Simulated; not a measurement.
## Nudged elastic band run: BClH4S

Input:

```yaml
crystal:
  periodic: [false, false, false]
  atoms:
    - { symbol: B, position_ang: [0.034307, -0.039741, 0.108518] }
    - { symbol: Cl, position_ang: [-0.607728, 0.605129, 1.700976] }
    - { symbol: H, position_ang: [1.222138, 0.125859, -0.086429] }
    - { symbol: H, position_ang: [-0.722834, 0.045398, -0.837914] }
    - { symbol: S, position_ang: [0.070546, -2.205804, 0.247148] }
    - { symbol: H, position_ang: [-1.173548, -2.427653, 0.768786] }
    - { symbol: H, position_ang: [0.65932, -2.352088, 1.472316] }
basis:
  gaussian: { orbitals: def2-SVP }
hamiltonian:
  xc: blyp
neb:
  order_check: false
  images: 7
  f_tol: 0.05
  max_iterations: 60
  spring: 20.0
  final_atoms:
    - { symbol: B, position_ang: [0.16275062, -0.57710348, -0.53948117] }
    - { symbol: Cl, position_ang: [-0.17334843, 0.16426572, 3.06199591] }
    - { symbol: H, position_ang: [1.23452824, -0.02522477, -0.59241604] }
    - { symbol: H, position_ang: [-0.87632007, -0.0467859, -0.84272579] }
    - { symbol: S, position_ang: [0.21235774, -2.28865542, 0.00550237] }
    - { symbol: H, position_ang: [-1.12251139, -2.57799487, -0.05238768] }
    - { symbol: H, position_ang: [0.0447443, -0.89740129, 2.33291341] }
  initial_path:
    images:
      - { positions_ang: [[0.034307, -0.039741, 0.108518], [-0.607728, 0.605129, 1.700976], [1.222138, 0.125859, -0.086429], [-0.722834, 0.045398, -0.837914], [0.070546, -2.205804, 0.247148], [-1.173548, -2.427653, 0.768786], [0.65932, -2.352088, 1.472316]] }
      - { positions_ang: [[0.05102095, -0.03704001, 0.07491533], [-0.46344913, 0.46900886, 1.82032086], [1.20707054, 0.06072066, -0.20350564], [-0.76427216, 0.04119399, -0.79942366], [0.04832929, -2.17341641, 0.37100446], [-1.07693893, -2.53525223, 0.5446042], [0.48044045, -2.07411486, 1.56548544]] }
      - { positions_ang: [[0.06773489, -0.03433902, 0.04131267], [-0.31917026, 0.33288871, 1.93966572], [1.19200307, -0.00441768, -0.32058227], [-0.80571032, 0.03698998, -0.76093331], [0.02611257, -2.14102881, 0.49486091], [-0.98032986, -2.64285146, 0.32042241], [0.3015609, -1.79614172, 1.65865488]] }
      - { positions_ang: [[0.08444884, -0.03163803, 0.00771], [-0.17489139, 0.19676857, 2.05901058], [1.17693561, -0.06955602, -0.43765891], [-0.84714847, 0.03278596, -0.72244297], [0.00389586, -2.10864122, 0.61871737], [-0.88372079, -2.75045068, 0.09624061], [0.12268135, -1.51816858, 1.75182432]] }
      - { positions_ang: [[0.10116279, -0.02893704, -0.02589267], [-0.03061252, 0.06064842, 2.17835544], [1.16186814, -0.13469436, -0.55473554], [-0.88858663, 0.02858195, -0.68395262], [-0.01832085, -2.07625363, 0.74257383], [-0.78711172, -2.85804991, -0.12794119], [-0.0561982, -1.24019544, 1.84499375]] }
      - { positions_ang: [[0.11655974, -0.16597865, -0.15428979], [-0.0662965, 0.08655275, 2.39926556], [1.18003317, -0.10732696, -0.56415567], [-0.88551999, 0.00973999, -0.72364591], [0.0393488, -2.12935407, 0.55830596], [-0.87096164, -2.78803615, -0.10905281], [-0.03096257, -1.1544969, 1.96697367]] }
      - { positions_ang: [[0.1319567, -0.30302026, -0.28268692], [-0.10198048, 0.11245707, 2.62017567], [1.19819819, -0.07995957, -0.57357579], [-0.88245335, -0.00910197, -0.76333921], [0.09701845, -2.18245452, 0.3740381], [-0.95481156, -2.71802239, -0.09016443], [-0.00572695, -1.06879836, 2.08895358]] }
      - { positions_ang: [[0.14735366, -0.44006187, -0.41108405], [-0.13766445, 0.1383614, 2.84108579], [1.21636321, -0.05259217, -0.58299592], [-0.87938671, -0.02794393, -0.8030325], [0.15468809, -2.23555497, 0.18977023], [-1.03866148, -2.64800863, -0.07127606], [0.01950867, -0.98309982, 2.2109335]] }
      - { positions_ang: [[0.16275062, -0.57710348, -0.53948117], [-0.17334843, 0.16426572, 3.06199591], [1.23452824, -0.02522477, -0.59241604], [-0.87632007, -0.0467859, -0.84272579], [0.21235774, -2.28865542, 0.00550237], [-1.12251139, -2.57799487, -0.05238768], [0.0447443, -0.89740129, 2.33291341]] }
```

Launched with:

```bash
$ dft run input.yaml --threads 2 --pin off --max-ram 3072MiB --backend cpu --events-out ev --progress --plain --runs-dir out
```

Output, in part (warnings, iteration lines, the closing report on the highest movable image, with atoms numbered from 0):

```
NEB end point (image 0): max|allowed force component| = 8.208e-3 eV/Å (the criterion of neb.relax_end_points is 1.000e-2)
NEB end point (image 8): max|allowed force component| = 1.748e-2 eV/Å (the criterion of neb.relax_end_points is 1.000e-2)
NEB iter   1: max|band force component| = 9.995e0 eV/Å  barrier→ = 3.3067 eV  barrier← = 3.1349 eV  Δτ_max = 0.1989 Å  (219 SCF iters)
NEB iter   2: max|band force component| = 4.614e0 eV/Å  barrier→ = 1.8257 eV  barrier← = 1.6539 eV  Δτ_max = 0.2000 Å  (216 SCF iters)
NEB iter   3: max|band force component| = 1.859e0 eV/Å  barrier→ = 0.9173 eV  barrier← = 0.7455 eV  Δτ_max = 0.1963 Å  (201 SCF iters)
NEB iter   4: max|band force component| = 8.691e-1 eV/Å  barrier→ = 0.6797 eV  barrier← = 0.5079 eV  Δτ_max = 0.1822 Å  (189 SCF iters)
NEB iter   5: max|band force component| = 4.992e-1 eV/Å  barrier→ = 0.6223 eV  barrier← = 0.4505 eV  CI = image 5  Δτ_max = 0.2000 Å  (184 SCF iters)
NEB iter   6: max|band force component| = 8.039e-1 eV/Å  barrier→ = 0.7172 eV  barrier← = 0.5454 eV  CI = image 5  Δτ_max = 0.0768 Å  (191 SCF iters)
NEB iter   7: max|band force component| = 3.330e-1 eV/Å  barrier→ = 0.7094 eV  barrier← = 0.5376 eV  CI = image 5  Δτ_max = 0.0610 Å  (175 SCF iters)
NEB iter   8: max|band force component| = 9.234e-2 eV/Å  barrier→ = 0.7068 eV  barrier← = 0.5350 eV  CI = image 5  Δτ_max = 0.0235 Å  (171 SCF iters)
NEB iter   9: max|band force component| = 3.223e-2 eV/Å  barrier→ = 0.7067 eV  barrier← = 0.5349 eV  CI = image 5  Δτ_max = 0.0000 Å  (360 SCF iters)
Total energy: -24090.52267005 eV, -885.3103789817 hartree
Atom 0 at     0.129779    -0.355016    -0.050278 Å, force    -0.018732    -0.021862     0.015001 eV/Å
Atom 1 at    -0.194323     0.172135     2.040819 Å, force    -0.005569     0.023056     0.008086 eV/Å
Atom 2 at     1.222173     0.094024    -0.289446 Å, force     0.008809    -0.003926    -0.005896 eV/Å
Atom 3 at    -0.868731    -0.007159    -0.627234 Å, force     0.003710     0.015815    -0.008945 eV/Å
Atom 4 at     0.247837    -2.280377     0.313543 Å, force     0.019259     0.009985    -0.014039 eV/Å
Atom 5 at    -1.084122    -2.569785     0.240871 Å, force    -0.009986    -0.008111     0.004419 eV/Å
Atom 6 at     0.029589    -1.302721     1.745127 Å, force     0.002508    -0.014957     0.001374 eV/Å
Dipole moment:    -0.163469    -0.292570     0.055698 e Å
```

The run converged. Another band between the same ends (7 images) ends at a top of the same energy, where a vibrational analysis finds 1 clearly imaginary mode. The orbitals stay closed-shell, which can raise the energy where a bond breaks towards radicals; this wasn't checked here.

Final band (atoms are numbered from 1 in the order of the input):

| image | path coordinate (Å) | energy (eV) | B1–Cl2 (Å) | S5–H7 (Å) | Cl2–H7 (Å) |
| --- | --- | --- | --- | --- | --- |
| 0 | 0.00 | 0.00 | 1.83 | 1.37 | 3.23 |
| 1 | 0.39 | 0.01 | 1.83 | 1.37 | 3.06 |
| 2 | 0.78 | 0.05 | 1.84 | 1.36 | 2.82 |
| 3 | 1.17 | 0.15 | 1.86 | 1.37 | 2.38 |
| 4 | 1.55 | 0.42 | 1.97 | 1.45 | 1.92 |
| 5 | 1.94 | 0.71 | 2.18 | 1.75 | 1.52 |
| 6 | 2.46 | 0.39 | 2.69 | 2.19 | 1.33 |
| 7 | 2.98 | 0.20 | 3.21 | 2.52 | 1.31 |
| 8 | 3.50 | 0.17 | 3.69 | 2.72 | 1.31 |

Run time: 59 s on 2 threads of Arm Neoverse V1, on a shared host, peak memory 0.14 GiB.
